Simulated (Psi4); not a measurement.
**[B2H4]− (SMILES B[BH2-]) at U-r2SCAN/6-311+G(d,p) (ints tolerance 1e-08, sweep point 4)**

Aim: the vertical ionisation energy of [B2H4]− at U-r2SCAN/6-311+G** (ints tolerance 1e-08, sweep point 4), from 2 runs. 

Program for the calculation: Psi4 1.11.

4 further runs of the same task are left out: 4 set aside as unsound or not needed.

## Step 1: Starting point

[B2H4]− has 6 atoms, charge -1, and is taken as a doublet. As SMILES, `B[BH2-]`. Geometry: relaxed at GFN2-xTB.

Bond lengths: B1–B2 1.583 Å, B1–H3 1.228 Å, B1–H4 1.229 Å, B2–H5 1.229 Å, B2–H6 1.228 Å. Angles: B1–B2–H5 124.8°, B1–B2–H6 125.3°, B2–B1–H3 125.2°, B2–B1–H4 125.2°, H5–B2–H6 109.9°, H3–B1–H4 109.6°.

## Step 2: A single-point energy at U-r2SCAN/6-311+G(d,p) (ints tolerance 1e-08, sweep point 4)

calc.inp reads:

```
memory 1600 mb

molecule molecule1 {
  -1 2
  B     -0.32418252    -1.45773473    -0.04781007
  B      0.31996843     1.46208110     0.05164621
  H     -1.09687263    -2.71903243     1.74045666
  H     -0.13211075    -2.80698029    -1.92880566
  H      1.08791533     2.71264516    -1.74873366
  H      0.14530104     2.80902119     1.93324652
  units bohr
  symmetry c1
}

set {
  basis 6-311+G**
  reference uks
  puream true
  scf_type direct
  dft_radial_points 99
  dft_spherical_points 590
  ints_tolerance 1e-08
  maxiter 150
}

energy("r2scan")
```

Command:

```console
$ psi4 calc.inp calc.out -n 1
```

calc.out:

```text
[...]
  Running in c1 symmetry.
[...]
  Nuclear repulsion =   22.376216371706150
[...]
  Multiplicity = 2
[...]
  Nalpha       = 8
  Nbeta        = 7
[...]
    Number of basis functions: 68
[...]
   @DF-UKS iter   1:   -51.67629608826247   -4.26627e-01   9.76421e-03 DIIS/ADIIS
[...]
   @UKS iter  10:   -52.03258100379061   -2.42610e-09   6.49260e-07 DIIS
[...]
   @S^2 Observed:                7.546220830E-01
[...]
    Orbital Energies [Eh]
    ---------------------
    Alpha Occupied:
       1A     -6.369325     2A     -6.368663     3A     -0.282325
       4A     -0.198027     5A     -0.104588     6A     -0.049800
       7A     -0.044966     8A      0.024655
    Alpha Virtual:
       9A      0.165176    10A      0.165922    11A      0.169433
      12A      0.190721    13A      0.197670    14A      0.209479
      15A      0.213045    16A      0.248202    17A      0.261162
      18A      0.306768    19A      0.311819    20A      0.351278
      21A      0.416857    22A      0.430643    23A      0.502867
      24A      0.526481    25A      0.579091    26A      0.593693
[...]
  @UKS Final Energy:   -52.03258100379061
   => Energetics <=
    Nuclear Repulsion Energy =             22.3762163717061497
    One-Electron Energy =                -115.6609294285173064
    Two-Electron Energy =                  50.9703664711870630
    DFT Exchange-Correlation Energy =      -9.7182344181665190
    Empirical Dispersion Energy =           0.0000000000000000
    VV10 Nonlocal Energy =                  0.0000000000000000
    Total Energy =                        -52.0325810037906109
[...]
 Multipole Moments:
 ------------------------------------------------------------------------------------
     Multipole            Electronic (a.u.)      Nuclear  (a.u.)        Total (a.u.)
 ------------------------------------------------------------------------------------
 L = 1.  Multiply by 2.5417464519 to convert [e a0] to [Debye]
 Dipole X            :         -0.0064428            0.0058034           -0.0006394
 Dipole Y            :          0.0069316           -0.0059767            0.0009549
 Dipole Z            :          0.0078718           -0.0052751            0.0025967
 Magnitude           :                                                    0.0028396
[...]
```

Wall time 20 s (1 thread of Intel Xeon 6975P-C (Granite Rapids), shared host); peak memory 1 GiB.

## Step 3: Singlet neutral B2H4 at the same level

b2h4.inp reads:

```
memory 1.6 GB

molecule molecule1 {
  0 1
  B     -0.32418252    -1.45773473    -0.04781007
  B      0.31996843     1.46208110     0.05164621
  H     -1.09687263    -2.71903243     1.74045666
  H     -0.13211075    -2.80698029    -1.92880566
  H      1.08791533     2.71264516    -1.74873366
  H      0.14530104     2.80902119     1.93324652
  units au
  symmetry c1
}

set puream true
set scf_type direct
set dft_radial_points 99
set dft_spherical_points 590
set ints_tolerance 1e-08
set maxiter 60

result, w = energy('r2scan/6-311+G**', return_wfn=True)
print_variables()
```

Command:

```console
$ psi4 -n 1 b2h4.inp b2h4.out
```

b2h4.out:

```text
[...]
  Running in c1 symmetry.
[...]
  Nuclear repulsion =   22.376216371706150
[...]
  Multiplicity = 1
[...]
  Nalpha       = 7
  Nbeta        = 7
[...]
    Number of basis functions: 68
[...]
   @DF-RKS iter   1:   -51.82030033823451   -5.70631e-01   6.20628e-03 DIIS/ADIIS
[...]
   @RKS iter   8:   -51.95753773474613   -4.11700e-09   3.31686e-07 DIIS
[...]
    Orbital Energies [Eh]
    ---------------------
    Doubly Occupied:
       1A     -6.637084     2A     -6.636410     3A     -0.520222
       4A     -0.423475     5A     -0.339258     6A     -0.299314
       7A     -0.272816
[...]
  @RKS Final Energy:   -51.95753773474613
   => Energetics <=
    Nuclear Repulsion Energy =             22.3762163717061497
    One-Electron Energy =                -112.1275601659964423
    Two-Electron Energy =                  47.3124794690461883
    DFT Exchange-Correlation Energy =      -9.5186734095020196
    Empirical Dispersion Energy =           0.0000000000000000
    VV10 Nonlocal Energy =                  0.0000000000000000
    Total Energy =                        -51.9575377347461256
[...]
 Multipole Moments:
 ------------------------------------------------------------------------------------
     Multipole            Electronic (a.u.)      Nuclear  (a.u.)        Total (a.u.)
 ------------------------------------------------------------------------------------
 L = 1.  Multiply by 2.5417464519 to convert [e a0] to [Debye]
 Dipole X            :         -0.0076427            0.0058034           -0.0018392
 Dipole Y            :          0.0075049           -0.0059767            0.0015282
 Dipole Z            :          0.0064605           -0.0052751            0.0011854
 Magnitude           :                                                    0.0026690
[...]
```

Run time: 12 s. Hardware: 1 thread of Intel Xeon 6975P-C (Granite Rapids), shared host; peak memory 1 GiB.

## Step 4: Summary of results

At U-r2SCAN/6-311+G** (ints tolerance 1e-08, sweep point 4):

| quantity | value |
| --- | --- |
| doublet [B2H4]−: total energy | -52.03258 Eh |
| doublet [B2H4]−: HOMO energy (highest over α and β) | 0.67 eV |
| doublet [B2H4]−: LUMO energy (lowest over α and β) | 2.65 eV |
| doublet [B2H4]−: ⟨S²⟩ | 0.755 |
| singlet neutral B2H4: total energy | -51.95754 Eh |
| singlet neutral B2H4: dipole moment | 0.01 D |
| singlet neutral B2H4: HOMO energy | -7.42 eV |
| singlet neutral B2H4: LUMO energy | -4.69 eV |
| singlet neutral B2H4: HOMO–LUMO gap | 2.73 eV |
| vertical detachment energy (to the singlet neutral) | 2.042 eV |

In words: The vertical ionisation energy comes to 2.04 eV (197 kJ/mol). Only the singlet of the ionised species was computed; a triplet could lie lower. The HOMO (doublet [B2H4]−) lies at positive energy, 0.67 eV, as semi-local functionals often give for anions; only total energies tell whether the electron is bound.
